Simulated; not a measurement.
Input (PBE0/def2-SVP):

Input:
```yaml
crystal:
  periodic: [false, false, false]
  atoms:
    - {symbol: C, position_ang: [0.00000000, 0.00000000, 0.00000000]}
    - {symbol: H, position_ang: [-0.91735784, -0.13145752, -0.63016769]}
    - {symbol: H, position_ang: [0.19015165, 1.06908770, -0.27718520]}
    - {symbol: H, position_ang: [-0.34859334, -0.62708691, 0.86091956]}
    - {symbol: H, position_ang: [1.07579953, -0.31054327, 0.04643333]}
basis:
  gaussian:
    orbitals: def2-SVP
hamiltonian:
  xc: {name: PBE0}
total_charge: 1
magnetization: {spin_polarized: true, initial_magnetization: 1}
```

End of the output:

```
WARN dft: RAYON_NUM_THREADS=1 ignored (pool sized by the plan → 1); use --threads N
Functional definition: PBE0
integrals: 0.00 GiB planned
390 factors; their error is unknown
mean field: 0.08 GiB planned
mean field evaluation 1: about -1082.9650 eV, gradient 3.1e1 eV
mean field evaluation 2: about -1084.3199 eV, gradient 2.5e1 eV
mean field evaluation 4: about -1087.5938 eV, gradient 5.2e-2 eV
mean field evaluation 8: about -1087.5896 eV, gradient 1.2e-3 eV
mean field -1087.58963337 eV, -39.9681818315 hartree, gradient 1.2e-5 eV, S^2 0.751861; 0 other end points of the search recorded, 0 dependent functions left out
reference -1087.58964792 eV, -39.9681823662 hartree; 5, 4 occupied and 29, 30 virtual orbitals, 390 factors
Total energy: -1087.58964792 eV, -39.9681823662 hartree
```
